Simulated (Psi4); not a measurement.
# O2 (SMILES O=O) at UHF/pcseg-0 (sweep point 1)

Aim: the vertical ionisation energy of O2 at UHF/pcseg-0 (sweep point 1), from 2 runs. Input form: a Python script.

The calculation is run with Psi4 1.11.

### Step 1. The molecule

The species is O2 (2 atoms), meant as a triplet with charge 0. SMILES: `O=O`. The shape is that of a PBE0-D4/def2-TZVP optimisation.

Bond lengths: O1–O2 1.193 Å.

### Step 2. The energy at UHF/pcseg-0 (sweep point 1)

Contents of calc.py:

```python
import psi4

psi4.set_memory(1600000000)
psi4.set_num_threads(1)
psi4.core.set_output_file('run.log', False)

geom = psi4.geometry("""
0 3
O      0.509550    -0.164850     0.262450
O     -0.509550     0.164850    -0.262450
units angstrom
symmetry c1
""")

psi4.set_options({
    'basis': 'pcseg-0',
    'reference': 'uhf',
    'puream': True,
    'scf_type': 'pk',
    'maxiter': 100,
})

E, wfn = psi4.energy("hf", molecule=geom, return_wfn=True)
print(f'hf energy: {E:.10f} Eh')
```

Started as:

```sh
python calc.py
```

run.log:

```text
=> Loading Basis Set <=

    Name: PCSEG-0
    Role: ORBITAL
    Keyword: BASIS

         ---------------------------------------------------------
                                   SCF
                              UHF Reference
                        1 Threads,   1525 MiB Core
         ---------------------------------------------------------

  ==> Geometry <==

    Molecular point group: c1
    Full point group: D_inf_h

    Geometry (in Angstrom), charge = 0, multiplicity = 3:

       Center              X                  Y                   Z               Mass
    ------------   -----------------  -----------------  -----------------  -----------------
         O            0.596403158526    -0.000000000000     0.000000000000    15.994914619570
         O           -0.596403158526     0.000000000000    -0.000000000000    15.994914619570

  Running in c1 symmetry.

  Rotational constants: A = ************  B =      1.48151  C =      1.48151 [cm^-1]
  Rotational constants: A = ************  B =  44414.56448  C =  44414.56448 [MHz]
  Nuclear repulsion =   28.392993060744768

  Charge       = 0
  Multiplicity = 3
  Electrons    = 16
  Nalpha       = 9
  Nbeta        = 7

  ==> Algorithm <==

  SCF Algorithm Type is PK.
  DIIS enabled.
  MOM disabled.
  Fractional occupation disabled.
  Guess Type is SAD.
  Energy threshold   = 1.00e-06
  Density threshold  = 1.00e-06
  Integral threshold = 1.00e-12

  ==> Primary Basis <==

  Basis Set: PCSEG-0
    Blend: PCSEG-0
    Number of shells: 10
    Number of basis functions: 18
    Number of Cartesian functions: 18
    Spherical Harmonics?: true
    Max angular momentum: 1

  ==> Integral Setup <==

  Using in-core PK algorithm.
   Calculation information:
      Number of atoms:                   2
      Number of AO shells:              10
      Number of primitives:             18
      Number of atomic orbitals:        18
      Number of basis functions:        18

      Integral cutoff                 1.00e-12
      Number of threads:                 1

  Performing in-core PK
  Using 29412 doubles for integral storage.
  We computed 1539 shell quartets total.
  Whereas there are 1540 unique shell quartets.

  ==> DiskJK: Disk-Based J/K Matrices <==

    J tasked:                  Yes
    K tasked:                  Yes
    wK tasked:                  No
    Memory [MiB]:             1144
    Schwarz Cutoff:          1E-12

  Minimum eigenvalue in the overlap matrix is 3.0051283079E-02.
  Reciprocal condition number of the overlap matrix is 1.0311410557E-02.
    Using symmetric orthogonalization.

  ==> Pre-Iterations <==

  SCF Guess: Superposition of Atomic Densities via on-the-fly atomic UHF (no occupation information).

   -------------------------
    Irrep   Nso     Nmo
   -------------------------
     A         18      18
   -------------------------
    Total      18      18
   -------------------------

  ==> Iterations <==

                        Total Energy        Delta E     RMS |[F,P]|

   @UHF iter SAD:  -148.56149816525689   -1.48561e+02   0.00000e+00
   @UHF iter   1:  -149.09933942728625   -5.37841e-01   1.40960e-02 ADIIS/DIIS
   @UHF iter   2:  -149.13152264020272   -3.21832e-02   4.33259e-03 ADIIS/DIIS
   @UHF iter   3:  -149.13486886636113   -3.34623e-03   1.55812e-03 ADIIS/DIIS
   @UHF iter   4:  -149.13537746162973   -5.08595e-04   3.11742e-04 ADIIS/DIIS
   @UHF iter   5:  -149.13540043589478   -2.29743e-05   5.84594e-05 DIIS
   @UHF iter   6:  -149.13540127762460   -8.41730e-07   4.29352e-06 DIIS
   @UHF iter   7:  -149.13540128134403   -3.71944e-09   4.23182e-07 DIIS
  Energy and wave function converged.

  ==> Post-Iterations <==

   @Spin Contamination Metric:   2.013592612E-02
   @S^2 Expected:                2.000000000E+00
   @S^2 Observed:                2.020135926E+00
   @S   Expected:                1.000000000E+00
   @S   Observed:                1.000000000E+00

    Orbital Energies [Eh]
    ---------------------

    Alpha Occupied:

       1A    -20.768844     2A    -20.768800     3A     -1.772752
       4A     -1.188208     5A     -0.863324     6A     -0.863324
       7A     -0.750216     8A     -0.563147     9A     -0.563147

    Alpha Virtual:

      10A      0.457622    11A      1.059765    12A      1.241455
      13A      1.559507    14A      1.559507    15A      1.684914
      16A      1.684914    17A      1.819995    18A      1.867354

    Beta Occupied:

       1A    -20.714489     2A    -20.713689     3A     -1.638583
       4A     -0.987887     5A     -0.690453     6A     -0.602945
       7A     -0.602945

    Beta Virtual:

       8A      0.096615     9A      0.096615    10A      0.544184
      11A      1.106224    12A      1.292872    13A      1.709963
      14A      1.709963    15A      1.826638    16A      1.826638
      17A      1.847155    18A      1.884615

    Final Occupation by Irrep:
              A
    DOCC [     7 ]
    SOCC [     2 ]
    NA   [     9 ]
    NB   [     7 ]

  @UHF Final Energy:  -149.13540128134403

   => Energetics <=

    Nuclear Repulsion Energy =             28.3929930607447680
    One-Electron Energy =                -261.0040381162920085
    Two-Electron Energy =                  83.4756437742031920
    Total Energy =                       -149.1354012813440590

  UHF NO Occupations:
  HONO-2 :    7  A 1.9964985
  HONO-1 :    8  A 1.0000000
  HONO-0 :    9  A 1.0000000
  LUNO+0 :   10  A 0.0035015
  LUNO+1 :   11  A 0.0035015
  LUNO+2 :   12  A 0.0024968
  LUNO+3 :   13  A 0.0005355

Computation Completed

Properties will be evaluated at   0.000000,   0.000000,   0.000000 [a0]

Properties computed using the SCF density matrix

 Multipole Moments:

 ------------------------------------------------------------------------------------
     Multipole            Electronic (a.u.)      Nuclear  (a.u.)        Total (a.u.)
 ------------------------------------------------------------------------------------

 L = 1.  Multiply by 2.5417464519 to convert [e a0] to [Debye]
 Dipole X            :          0.0000000            0.0000000            0.0000000
 Dipole Y            :          0.0000000            0.0000000            0.0000000
 Dipole Z            :          0.0000000            0.0000000            0.0000000
 Magnitude           :                                                    0.0000000

 ------------------------------------------------------------------------------------

	total time  =          1 seconds =       0.02 minutes
```

Standard output:

```text
hf energy: -149.1354012813 Eh
```

It took 3.3 s on 1 thread of Intel Xeon at 2.70GHz, shared host; peak memory 0.18 GiB.

### Step 3. The doublet cation at the same level

Contents of run.py:

```python
import psi4

psi4.set_memory('1600 MB')
psi4.set_num_threads(1)
psi4.core.set_output_file('output.dat', False)

mol = psi4.geometry("""
1 2
O      0.509550    -0.164850     0.262450
O     -0.509550     0.164850    -0.262450
symmetry c1
""")

psi4.set_options({
    'reference': 'uhf',
    'puream': True,
    'scf_type': 'pk',
    'maxiter': 100,
})

e = psi4.energy("hf/pcseg-0")
print(f'total energy {e:.8f} hartree = {e * 27.211386:.5f} eV')
```

Started as:

```sh
python run.py
```

output.dat:

```text
=> Loading Basis Set <=

    Name: PCSEG-0
    Role: ORBITAL
    Keyword: BASIS

         ---------------------------------------------------------
                                   SCF
                              UHF Reference
                        1 Threads,   1525 MiB Core
         ---------------------------------------------------------

  ==> Geometry <==

    Molecular point group: c1
    Full point group: D_inf_h

    Geometry (in Angstrom), charge = 1, multiplicity = 2:

       Center              X                  Y                   Z               Mass
    ------------   -----------------  -----------------  -----------------  -----------------
         O            0.596403158526    -0.000000000000     0.000000000000    15.994914619570
         O           -0.596403158526     0.000000000000    -0.000000000000    15.994914619570

  Running in c1 symmetry.

  Rotational constants: A = ************  B =      1.48151  C =      1.48151 [cm^-1]
  Rotational constants: A = ************  B =  44414.56448  C =  44414.56448 [MHz]
  Nuclear repulsion =   28.392993060744768

  Charge       = 1
  Multiplicity = 2
  Electrons    = 15
  Nalpha       = 8
  Nbeta        = 7

  ==> Algorithm <==

  SCF Algorithm Type is PK.
  DIIS enabled.
  MOM disabled.
  Fractional occupation disabled.
  Guess Type is SAD.
  Energy threshold   = 1.00e-06
  Density threshold  = 1.00e-06
  Integral threshold = 1.00e-12

  ==> Primary Basis <==

  Basis Set: PCSEG-0
    Blend: PCSEG-0
    Number of shells: 10
    Number of basis functions: 18
    Number of Cartesian functions: 18
    Spherical Harmonics?: true
    Max angular momentum: 1

  ==> Integral Setup <==

  Using in-core PK algorithm.
   Calculation information:
      Number of atoms:                   2
      Number of AO shells:              10
      Number of primitives:             18
      Number of atomic orbitals:        18
      Number of basis functions:        18

      Integral cutoff                 1.00e-12
      Number of threads:                 1

  Performing in-core PK
  Using 29412 doubles for integral storage.
  We computed 1539 shell quartets total.
  Whereas there are 1540 unique shell quartets.

  ==> DiskJK: Disk-Based J/K Matrices <==

    J tasked:                  Yes
    K tasked:                  Yes
    wK tasked:                  No
    Memory [MiB]:             1144
    Schwarz Cutoff:          1E-12

  Minimum eigenvalue in the overlap matrix is 3.0051283079E-02.
  Reciprocal condition number of the overlap matrix is 1.0311410557E-02.
    Using symmetric orthogonalization.

  ==> Pre-Iterations <==

  SCF Guess: Superposition of Atomic Densities via on-the-fly atomic UHF (no occupation information).

   -------------------------
    Irrep   Nso     Nmo
   -------------------------
     A         18      18
   -------------------------
    Total      18      18
   -------------------------

  ==> Iterations <==

                        Total Energy        Delta E     RMS |[F,P]|

   @UHF iter SAD:  -148.56149816525689   -1.48561e+02   0.00000e+00
   @UHF iter   1:  -148.52541077923638    3.60874e-02   2.67031e-02 ADIIS/DIIS
   @UHF iter   2:  -148.61084847599884   -8.54377e-02   6.48944e-03 ADIIS/DIIS
   @UHF iter   3:  -148.61609098273769   -5.24251e-03   1.45743e-03 ADIIS/DIIS
   @UHF iter   4:  -148.61655624197502   -4.65259e-04   2.43010e-04 ADIIS/DIIS
   @UHF iter   5:  -148.61656952410391   -1.32821e-05   4.74809e-05 DIIS
   @UHF iter   6:  -148.61657008998327   -5.65879e-07   4.49943e-06 DIIS
   @UHF iter   7:  -148.61657009509128   -5.10801e-09   6.49928e-07 DIIS
  Energy and wave function converged.

  ==> Post-Iterations <==

   @Spin Contamination Metric:   8.093078087E-03
   @S^2 Expected:                7.500000000E-01
   @S^2 Observed:                7.580930781E-01
   @S   Expected:                5.000000000E-01
   @S   Observed:                5.000000000E-01

    Orbital Energies [Eh]
    ---------------------

    Alpha Occupied:

       1A    -21.339873     2A    -21.339368     3A     -2.259431
       4A     -1.614486     5A     -1.349363     6A     -1.218170
       7A     -1.163899     8A     -1.055079

    Alpha Virtual:

       9A     -0.476709    10A     -0.020822    11A      0.637357
      12A      0.838826    13A      1.088680    14A      1.164331
      15A      1.239697    16A      1.308110    17A      1.378875
      18A      1.408774

    Beta Occupied:

       1A    -21.309963     2A    -21.309052     3A     -2.190358
       4A     -1.510724     5A     -1.186382     6A     -1.139989
       7A     -1.092891

    Beta Virtual:

       8A     -0.446753     9A     -0.395864    10A      0.024149
      11A      0.659030    12A      0.862474    13A      1.180346
      14A      1.223327    15A      1.322656    16A      1.362080
      17A      1.391400    18A      1.417198

    Final Occupation by Irrep:
              A
    DOCC [     7 ]
    SOCC [     1 ]
    NA   [     8 ]
    NB   [     7 ]

  @UHF Final Energy:  -148.61657009509128

   => Energetics <=

    Nuclear Repulsion Energy =             28.3929930607447680
    One-Electron Energy =                -252.9401034666557280
    Two-Electron Energy =                  75.9305403108196657
    Total Energy =                       -148.6165700950912765

  UHF NO Occupations:
  HONO-2 :    6  A 1.9993316
  HONO-1 :    7  A 1.9968129
  HONO-0 :    8  A 1.0000000
  LUNO+0 :    9  A 0.0031871
  LUNO+1 :   10  A 0.0006684
  LUNO+2 :   11  A 0.0001402
  LUNO+3 :   12  A 0.0000429

Computation Completed

Properties will be evaluated at   0.000000,   0.000000,   0.000000 [a0]

Properties computed using the SCF density matrix

 Multipole Moments:

 ------------------------------------------------------------------------------------
     Multipole            Electronic (a.u.)      Nuclear  (a.u.)        Total (a.u.)
 ------------------------------------------------------------------------------------

 L = 1.  Multiply by 2.5417464519 to convert [e a0] to [Debye]
 Dipole X            :          0.0000000            0.0000000            0.0000000
 Dipole Y            :          0.0000000            0.0000000            0.0000000
 Dipole Z            :          0.0000000            0.0000000            0.0000000
 Magnitude           :                                                    0.0000000

 ------------------------------------------------------------------------------------

	total time  =          1 seconds =       0.02 minutes
```

Standard output:

```text
total energy -148.61657010 hartree = -4044.06285 eV
```

Wall time 2.6 s (1 thread of Intel Xeon at 2.70GHz, shared host); peak memory 0.18 GiB.

### Step 4. Summary of results

Level: UHF/pcseg-0 (sweep point 1).

| quantity | value |
| --- | --- |
| triplet O2: total energy | -149.13540 Eh |
| triplet O2: dipole moment | 0.00 D |
| triplet O2: HOMO energy (highest over α and β) | -15.32 eV |
| triplet O2: LUMO energy (lowest over α and β) | 2.63 eV |
| triplet O2: ⟨S²⟩ | 2.020 |
| doublet cation: total energy | -148.61657 Eh |
| doublet cation: HOMO energy (highest over α and β) | -28.71 eV |
| doublet cation: LUMO energy (lowest over α and β) | -12.97 eV |
| doublet cation: ⟨S²⟩ | 0.758 |
| vertical ionisation energy (to the doublet cation) | 14.118 eV |

In words: The vertical ionisation energy comes to 14.12 eV (1362 kJ/mol).
